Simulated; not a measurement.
We consider CsCl-type TlCl, described by r²SCANh (PAW).

Settings: plane-wave cutoff 600 eV, 6×6×6 k mesh, scalar-relativistic PAW data made under PBE.

Computed at the level's own relaxed cell. The cell printed here is the starting cell, which gives the structure and axes, not the relaxed lattice constant.

```
TlCl
1.0
    3.84000     0.00000     0.00000
    0.00000     3.84000     0.00000
    0.00000     0.00000     3.84000
Tl Cl
1 1
Direct
  0.00000   0.00000   0.00000
  0.50000   0.50000   0.50000
```

Problem. Give the elastic tensor (Voigt notation, GPa, ions relaxed, in the Cartesian axes of the cell as printed).

Solution. 
```
   47.3    18.2    18.2     0.0     0.0     0.0
   18.2    47.3    18.2     0.0     0.0     0.0
   18.2    18.2    47.3     0.0     0.0     0.0
    0.0     0.0     0.0     9.3     0.0     0.0
    0.0     0.0     0.0     0.0     9.3     0.0
    0.0     0.0     0.0     0.0     0.0     9.3
```

Spin–orbit coupling is not included; it can shift volumes and moduli of such heavy elements.

Computed values are for the static lattice.
